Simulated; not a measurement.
in.yaml

```yaml
crystal:
  periodic: [false, false, false]
  atoms:
    - {symbol: B, position_ang: [0.125044, -1.369067, 1.703508]}
    - {symbol: Ga, position_ang: [-0.039830, 0.300184, 0.524787]}
    - {symbol: Cl, position_ang: [0.036791, -0.221341, -1.579121]}
    - {symbol: H, position_ang: [0.119899, 1.704943, 0.970533]}
basis:
  gaussian: {orbitals: cc-pVDZ}
magnetization: {spin_polarized: true, initial_magnetization: 2}
hamiltonian: {xc: hf}
output: {orbitals: {seedname: orbitals}}
```

```sh
$ dft run in.yaml --threads 1 --pin off --events-out ev --progress --plain --max-ram 2393MiB
```

Output:

```
693 factors; integrals over basis functions are off by at most 6.8e-4 eV
mean field evaluation 1: about -65520.3658 eV, gradient 1.1e1 eV
mean field evaluation 2: about -65520.3897 eV, gradient 1.1e1 eV
mean field evaluation 4: about -65522.3751 eV, gradient 2.6e0 eV
mean field evaluation 8: about -65522.6925 eV, gradient 3.0e-1 eV
mean field evaluation 16: about -65521.3786 eV, gradient 6.7e0 eV
mean field evaluation 32: about -65522.3922 eV, gradient 3.1e0 eV
mean field evaluation 64: about -65521.9891 eV, gradient 5.2e0 eV
mean field -65522.69657288 eV, -2407.9146861746 hartree, gradient 1.8e-5 eV, S^2 2.005079; 2 other end points of the search recorded, 0 dependent functions left out
reference -65522.69657288 eV, -2407.9146861746 hartree; 28, 26 occupied and 36, 38 virtual orbitals, 693 factors
Total energy: -65522.69657288 eV, -2407.9146861746 hartree
```

Ran on 1 thread of Arm Neoverse V1, shared host: 2.8 s wall, 0.2 GiB peak host memory.
